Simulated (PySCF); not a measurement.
Intended: C$_{2}$H$_{7}$N, triplet, at the geometry of the source list (a higher spin typed on purpose: for a closed-shell molecule this is an excited state), CAMB3LYP/def2-SVP (PySCF).

The PySCF input:
```python
from pyscf import gto, scf, dft

mol = gto.Mole()
mol.atom = '''
    C     1.049300    0.472900   -0.017100
    C    -0.083400   -0.535900   -0.152700
    N    -1.365900    0.145600   -0.054700
    H     2.010300   -0.017200   -0.147700
    H     0.939700    1.249600   -0.768300
    H     1.025800    0.938200    0.966100
    H     0.044500   -1.330700    0.603700
    H    -0.041800   -1.005600   -1.139700
    H    -2.128900   -0.517500   -0.138900
    H    -1.449800    0.600600    0.849200
'''
mol.basis = 'def2-svp'
mol.charge = 0
mol.spin = 2
mol.verbose = 4
mol.build()

mf = dft.UKS(mol)
mf.xc = 'camb3lyp'
mf.kernel
print('E =', mf.e_tot)
```

It wrote (shortened):

```
PySCF version 2.14.0

[INPUT] verbose = 4
[INPUT] num. atoms = 10
[INPUT] num. electrons = 26
[INPUT] charge = 0
[INPUT] spin (= nelec alpha-beta = 2S) = 2
[INPUT] symmetry False subgroup None
[INPUT] Mole.unit = angstrom
[INPUT] Symbol           X                Y                Z      unit          X                Y                Z       unit  Magmom
[INPUT]  1 C      1.049300000000   0.472900000000  -0.017100000000 AA    1.982889622506   0.893651484307  -0.032314316730 Bohr   0.0
[INPUT]  2 C     -0.083400000000  -0.535900000000  -0.152700000000 AA   -0.157603158789  -1.012704230154  -0.288561179221 Bohr   0.0
[INPUT]  3 N     -1.365900000000   0.145600000000  -0.054700000000 AA   -2.581176913543   0.275144123737  -0.103368019014 Bohr   0.0
[INPUT]  4 H      2.010300000000  -0.017200000000  -0.147700000000 AA    3.798916428213  -0.032503289343  -0.279112548598 Bohr   0.0
[INPUT]  5 H      0.939700000000   1.249600000000  -0.768300000000 AA    1.775775639254   2.361401765257  -1.451876581503 Bohr   0.0
[INPUT]  6 H      1.025800000000   0.938200000000   0.966100000000 AA    1.938481058579   1.772941050067   1.825664408942 Bohr   0.0
[INPUT]  7 H      0.044500000000  -1.330700000000   0.603700000000 AA    0.084092812543  -2.514658553959   1.140827661400 Bohr   0.0
[INPUT]  8 H     -0.041800000000  -1.005600000000  -1.139700000000 AA   -0.078990552007  -1.900308590863  -2.153720864167 Bohr   0.0
[INPUT]  9 H     -2.128900000000  -0.517500000000  -0.138900000000 AA   -4.023037946587  -0.977933269462  -0.262482958702 Bohr   0.0
[INPUT] 10 H     -1.449800000000   0.600600000000   0.849200000000 AA   -2.739724935394   1.134969510414   1.604755424981 Bohr   0.0

nuclear repulsion = 83.2504627005001
number of shells = 39
number of NR pGTOs = 121
number of NR cGTOs = 77
basis = def2-svp
ecp = {}
E = 0
```

Q: Why isn't this the intended calculation, and what should change?

A: mf.kernel was named but not called. No SCF is run; the script ends without an error and prints an energy of 0. Mend: mf.kernel().
```diff
 mf.xc = 'camb3lyp'
-mf.kernel
-print('E =', mf.e_tot)
+mf.kernel()
```
The mended run converges to -134.74918 Eh.
